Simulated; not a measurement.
**CH2Si (triplet): inputs that go wrong at distance Si1–H3 = 2.393 Å**

2 inputs are run for CH2Si (triplet) as typed; the log has to tell whether the result can be used and what must change.

The runs use an electronic-structure code, Gaussian basis; the settings change from run to run.

14 further runs of the same task are left out: 3 for a mislabelled method, 10 that didn't finish, 1 set aside as unsound or not needed.

### Step 1. What is computed

The geometry derives from a PBE0/def2-TZVP stationary point (not a proven minimum). One bond is set to the value named and the two fragments are kept rigid.

4 atoms, charge 0, spin multiplicity 3.

Atoms are counted from 1 here; the program's logs count them from 0.

Bond lengths: Si1–C2 1.820 Å, Si1–H4 1.492 Å. Angles: C2–Si1–H4 125.7°.

### Step 2. Attempt 1

File in.yaml:

```yaml
crystal:
  periodic: [false, false, false]
  atoms:
    - {symbol: Si, position_ang: [0.000000, -0.017515, 0.464939]}
    - {symbol: C, position_ang: [0.000000, -0.017515, -1.355317]}
    - {symbol: H, position_ang: [0.000000, 1.926777, 1.859993]}
    - {symbol: H, position_ang: [0.000000, -1.230004, 1.334915]}
basis:
  gaussian: {orbitals: cc-pVDZ}
magnetization: {spin_polarized: false, initial_magnetization: 2}
correlation: {method: sc_nevpt2, electrons: outside_noble_gas, active_space: {window: {electrons: 4, orbitals: 4}, states: [{multiplicity: 3, weights: [1, 1]}], root: 5}}
```

Command:

```sh
$ dft run in.yaml --threads 1 --pin off --events-out ev --progress --plain --max-ram 2393MiB
```

The log of the run:

```text
Error: the active space averages no state 5, counted from zero
```

Wall time 0.03 s (1 thread of Arm Neoverse N1, shared host).

**Diagnosis.** The run was refused. The root asked for lies beyond the states averaged. To mend it, average more states or name a lower root.

### Step 3. Attempt 2

File in.yaml:

```yaml
crystal:
  periodic: [false, false, false]
  atoms:
    - {symbol: Si, position_ang: [0.000000, -0.017515, 0.464939]}
    - {symbol: C, position_ang: [0.000000, -0.017515, -1.355317]}
    - {symbol: H, position_ang: [0.000000, 1.926777, 1.859993]}
    - {symbol: H, position_ang: [0.000000, -1.230004, 1.334915]}
basis:
  gaussian: {orbitals: "6-31G*"}
magnetization: {spin_polarized: false, initial_magnetization: 2}
correlation: {method: fic_mrcisd_q, electrons: valence, active_space: {window: {electrons: 4, orbitals: 4}, states: [{multiplicity: 3, weights: [1, 1]}], root: 5}}
```

Launched as before.

The log of the run:

```text
Error: the active space averages no state 5, counted from zero
```

Run time: 0.03 s. Hardware: 1 thread of Arm Neoverse N1, shared host.

What is wrong: The run was refused. The root asked for lies beyond the states averaged. Cure: average more states or name a lower root.

### Step 4. Summary

| attempt | level | ended | cause | time |
| --- | --- | --- | --- | --- |
| 1 | NEVPT2(4,4)/cc-pVDZ | refused | the root asked for lies beyond the states averaged | 0.03 s |
| 2 | MRCISD+Q(4,4)/6-31G* | refused | the root asked for lies beyond the states averaged | 0.03 s |

2 refused.
